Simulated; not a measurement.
Diatomic SO, multiplicity 3 (the spin of the measured ground state).

D_e counts from the fitted minimum to each atom's lowest state at the same level, without counterpoise.

Cores are frozen in the correlated methods.

Codes used: unnamed code (Gaussian orbitals).

| level | bond energy D_e (kcal/mol) |
|---|---|
| PBE/def2-TZVPP | 140.57 |
| r2SCAN/def2-TZVPP | 132.09 |
| B97M-V/def2-TZVPP | 126.54 |
| PBE0/def2-TZVPP | 126.24 |
| CAM-B3LYP/def2-TZVPP | 125.73 |
| wB97M-V/def2-TZVPP | 126.61 |
| B2PLYP/def2-TZVPP | 125.36 |
| CCSD/def2-TZVPP | 110.56 |
| CCSD/def2-QZVPP | ___ |

Question: What belongs in the gaps?

Answer: 
- CCSD/def2-QZVPP, bond energy D_e (kcal/mol): 114.68

The program is a first-principles code.
